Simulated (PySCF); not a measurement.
Field gradients from PBE0/pcSseg-1 densities (PySCF, non-relativistic) at PBE0-D3(BJ)/def2-SVP geometries, isolated species, one conformer each; χzz is the principal value of largest magnitude, with Q(14N) = 0.02044 b, Q(17O) = −0.0256 b, Q(73Ge) = −0.196 b. The basis is small and wasn't made for field gradients, so the couplings can be 20 % off.

**Question.** These 14N couplings (χzz in MHz, η) are listed in rising order: (-5.450, 0.03); (-5.139, 0.08); (-4.745, 0.02); (-4.187, 0.08); (-3.704, 0.38); (-1.751, 0.29). Assign them to: the amide nitrogen of `C[N](C=O)[GeH2][AsH2]`; the amide nitrogen of `CC(C)C(N)=O`; the amide nitrogen of `CC(=O)N(C)C`; the amide nitrogen of `CN(C(=O)C(F)(F)F)C(=O)C(F)(F)F`; the nitrogen bonded to B, C and 2 H of `CN->B(Cl)(Cl)Cl`; the cyano nitrogen of `C/C(=C\Cl)[SiH2]C#N`.

**Answer.** -5.450 MHz, η 0.03: the cyano nitrogen of `C/C(=C\Cl)[SiH2]C#N`; -5.139 MHz, η 0.08: the amide nitrogen of `CC(=O)N(C)C`; -4.745 MHz, η 0.02: the amide nitrogen of `CC(C)C(N)=O`; -4.187 MHz, η 0.08: the amide nitrogen of `CN(C(=O)C(F)(F)F)C(=O)C(F)(F)F`; -3.704 MHz, η 0.38: the amide nitrogen of `C[N](C=O)[GeH2][AsH2]`; -1.751 MHz, η 0.29: the nitrogen bonded to B, C and 2 H of `CN->B(Cl)(Cl)Cl`.

**Question.** These 17O couplings (χzz in MHz, η) are listed in rising order: (-7.369, 0.33); (8.730, 0.06); (9.805, 0.04); (11.00, 0.36). Assign them to: the amide oxygen of `CN(C(=O)C(F)(F)F)C(=O)C(F)(F)F`; O7 (oxygen bonded to Ge and Si) in `[CH3:1][N:2]([CH3:3])[C:4](=[O:5])[GeH2:6][O:7][SiH3:8]`; the amide oxygen of `CC(=O)N(C)C`; the amide oxygen of `C[N](C=O)[GeH2][AsH2]`.

**Answer.** -7.369 MHz, η 0.33: O7 (oxygen bonded to Ge and Si) in `[CH3:1][N:2]([CH3:3])[C:4](=[O:5])[GeH2:6][O:7][SiH3:8]`; 8.730 MHz, η 0.06: the amide oxygen of `C[N](C=O)[GeH2][AsH2]`; 9.805 MHz, η 0.04: the amide oxygen of `CC(=O)N(C)C`; 11.00 MHz, η 0.36: the amide oxygen of `CN(C(=O)C(F)(F)F)C(=O)C(F)(F)F`.

**Question.** Rank these 73Ge sites by the size of the quadrupole coupling, smallest first.
A. The germanium bonded to As, N and 2 H of `C[N](C=O)[GeH2][AsH2]`
B. The germanium bonded to C, O and 2 H of `CN(C)[C](=O)[GeH2][O][SiH3]`
C. Ge4 (germanium bonded to Ge, Si and 2 H) in `[N:1]#[C:2][GeH2:3][GeH2:4][SiH3:5]`

**Answer.** C (28.24 MHz), A (57.73 MHz), B (83.48 MHz).

All sites together:

```
nucleus                                                                                        site  Vzz (au)     η  χzz (MHz)
    14N                                                 the amide nitrogen of C[N](C=O)[GeH2][AsH2]    -0.771  0.38     -3.704
    14N                                                           the amide nitrogen of CC(C)C(N)=O    -0.988  0.02     -4.745
    14N                                                           the amide nitrogen of CC(=O)N(C)C    -1.070  0.08     -5.139
    14N                                        the amide nitrogen of CN(C(=O)C(F)(F)F)C(=O)C(F)(F)F    -0.872  0.08     -4.187
    14N                                      the nitrogen bonded to B, C and 2 H of CN->B(Cl)(Cl)Cl    -0.365  0.29     -1.751
    14N                                                   the cyano nitrogen of C/C(=C\Cl)[SiH2]C#N    -1.135  0.03     -5.450
    17O                                          the amide oxygen of CN(C(=O)C(F)(F)F)C(=O)C(F)(F)F    -1.828  0.36      11.00
    17O  O7 (oxygen bonded to Ge and Si) in [CH3:1][N:2]([CH3:3])[C:4](=[O:5])[GeH2:6][O:7][SiH3:8]     1.225  0.33     -7.369
    17O                                                             the amide oxygen of CC(=O)N(C)C    -1.630  0.04      9.805
    17O                                                   the amide oxygen of C[N](C=O)[GeH2][AsH2]    -1.451  0.06      8.730
   73Ge                         the germanium bonded to C, O and 2 H of CN(C)[C](=O)[GeH2][O][SiH3]     1.813  0.32     -83.48
   73Ge             Ge4 (germanium bonded to Ge, Si and 2 H) in [N:1]#[C:2][GeH2:3][GeH2:4][SiH3:5]     0.613  0.22     -28.24
   73Ge                              the germanium bonded to As, N and 2 H of C[N](C=O)[GeH2][AsH2]     1.254  0.49     -57.73
```

Cost: 8 timed runs behind this (PBE0/pcSseg-1 NMR shielding; inputs of 11 to 19 atoms) needed 13 to 47 s of wall time each (median 30 s), on 1 to 2 threads of various AMD EPYC, Arm Neoverse and Intel Xeon processors (where recorded). Some hosts were shared with other jobs.
